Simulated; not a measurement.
AsH4⁺, singlet: breathe scan

Starting geometry (PBE0/def2-TZVP stationary point for this spin, not checked as a minimum):

```xyz
5

As    0.0000    0.0000    0.0000
H     0.8591    0.8618    0.8601
H    -0.8626   -0.8579    0.8605
H    -0.8581    0.8589   -0.8640
H     0.8616   -0.8628   -0.8566
```

From there all distances are scaled together; atoms are numbered as listed. Energies are in eV, counted from the starting geometry at the same level.

Basis 6-31G (Cartesian d functions). Only valence electrons are correlated (noble-gas cores and the filled d shells of p-block atoms frozen). R marks a restricted (for open shells ROHF) determinant, U an unrestricted one. Active spaces: valence = (8e, 8o) chosen from the atoms' valence shells. No spin–orbit coupling is included, and no scalar relativity.

Unrestricted rows (U) aren't spin-pure: their determinants' ⟨S²⟩ exceeds S(S+1) by up to 2.97, so they mix in states of higher spin. Runs in a small pair space aren't shown, since their orbitals change along the scan. A value is left out where its run failed or describes another state than the reference as far as symmetry and spin tell, or, spin-broken singlets apart, can't be checked.

Full CI is exact within this basis and frozen core; it isn't the basis-set limit. The frozen core follows each run's orbitals, which can shift R against U totals by a few meV for light atoms and by up to 0.1 eV past Ca.

```
scale of all distances  full CI  unpaired electrons (full CI)  error UHF  error CISD  error BCCD(T)  error RCCSDT(Q)  error MRCISD (valence space)  error MRCISD+Q(relaxed) (valence space)
                 0.881    1.869                          0.01     -0.321      -0.044         -0.003            0.000                        -0.002                                   -0.002
                 1.000    0.000                          0.03      0.000       0.000          0.000            0.000                         0.000                                    0.000
                 1.105    0.627                          0.06      0.378       0.068          0.006            0.000                         0.001                                    0.000
                 1.311    3.843                          0.25      1.361       0.332          0.037            0.003                         0.000                                    0.000
                 1.489    6.618                          0.80          –       0.792         0.115*            0.010                        -0.002                                   -0.001
                 1.723    9.110                          2.46     -0.330       1.841         0.311*            0.031                        -0.005                                   -0.001
                 2.006   10.541                          4.71     -1.396       3.557         0.505*            0.033                        -0.007                                   -0.002
                 2.382   11.126                          6.07     -1.798       5.717         0.337*          -0.133*                        -0.010                                   -0.002
```

An asterisk marks runs whose energy the program itself flagged as in doubt.

Unpaired electrons are Σ n²(2−n)² over natural occupations. Errors are those of relative energies. In total energy the starting point itself misses full CI by: UHF 2.522, CISD 0.128, BCCD(T) 0.008, RCCSDT(Q) 0.000, MRCISD (valence space) 0.013, MRCISD+Q(relaxed) (valence space) 0.000 eV.

Spread of the error over the points with a reference, to 2.382 (largest less smallest): MRCISD+Q(relaxed) (valence space) 0.002, MRCISD (valence space) 0.011, RCCSDT(Q) 0.167, BCCD(T) 0.508, UHF 3.160 (7 of 8 points), CISD 5.761 eV.

MRCISD+Q(relaxed) (valence space) stays parallel to the reference within 0.002 eV over the points shown. CISD is cut at a fixed excitation level from one determinant, and lies 5.717 eV too high at 2.382.

Time and hardware: 178 timed runs behind this (inputs of 5 atoms; 1 unconverged or failed) lasted 0.27 s to 4.7 min of wall time each (median 2.2 s), on one thread of Arm Neoverse V2. Among them: PBE/6-31G (8 runs), 0.48 to 16 s each; PBE0/6-31G (12 runs), 0.6 to 10 s each; BCCD(T)/6-31G (8 runs), 0.36 to 7 s each; CCSD(T)/6-31G (12 runs), 0.54 to 20 s each; CCSDT(Q)/6-31G (12 runs), 0.72 to 34 s each; CCSDTQ/6-31G (8 runs), 4.7 to 34 s each. Launch command: `dft run in.yaml --threads 1 --pin off --events-out ev --progress --plain --max-ram 2393MiB`. This isn't a like-for-like benchmark. The hosts were shared with other jobs. The program was a development build.
